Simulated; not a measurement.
The input, for the program:

```yaml
crystal:
  periodic: [false, false, false]
  atoms:
    - {symbol: B, position_ang: [0.000000, -0.242308, 1.417552]}
    - {symbol: Al, position_ang: [0.000000, 0.110608, -0.606846]}
    - {symbol: H, position_ang: [0.000000, 0.587256, 2.839219]}
    - {symbol: H, position_ang: [0.000000, -0.949178, -1.798979]}
basis:
  gaussian: {orbitals: cc-pVDZ}
correlation: {active_space: {window: {electrons: 4, orbitals: 3}}}
output: {forces: true}
```

```sh
$ dft run in.yaml --threads 1 --pin off --events-out ev --progress --plain --max-ram 2393MiB
```

Output:

```
401 factors; integrals over basis functions are off by at most 1.1e-3 eV
mean field evaluation 1: about -7279.9612 eV, gradient 9.7e0 eV
mean field evaluation 2: about -7279.9618 eV, gradient 9.7e0 eV
mean field evaluation 4: about -7280.7681 eV, gradient 1.3e0 eV
mean field evaluation 8: about -7280.7932 eV, gradient 9.1e-4 eV
mean field -7280.79318505 eV, -267.5642144517 hartree, gradient 2.7e-6 eV, S^2 0.000000; 0 other end points of the search recorded, 0 dependent functions left out
reference -7280.79318505 eV, -267.5642144517 hartree; 10, 10 occupied and 32, 32 virtual orbitals, 401 factors
state -7281.83176613 eV, -267.6023816025 hartree
the calculation of the forces begins
Total energy: -7281.83176613 eV, -267.6023816025 hartree
Atom 0 at     0.000000    -0.242308     1.417552 Å, force     0.000000     1.580789     4.506395 eV/Å
Atom 1 at     0.000000     0.110608    -0.606846 Å, force    -0.000000     0.475455    -0.887062 eV/Å
Atom 2 at     0.000000     0.587256     2.839219 Å, force    -0.000000    -1.978348    -3.755349 eV/Å
Atom 3 at     0.000000    -0.949178    -1.798979 Å, force     0.000000    -0.077896     0.136016 eV/Å
Dipole moment:     0.000000     0.037541    -0.195510 e Å
```

Forces (eV/Å):
```
B    0.000  1.581  4.506
Al   0.000  0.475 -0.887
H    0.000 -1.978 -3.755
H    0.000 -0.078  0.136
```

Ran on 1 thread of INTEL XEON PLATINUM 8581C, shared host: 0.78 s wall, 0.1 GiB peak host memory.

Hardware: one thread of Intel Xeon Platinum 8581C. The machine was shared, and the program was a development build.
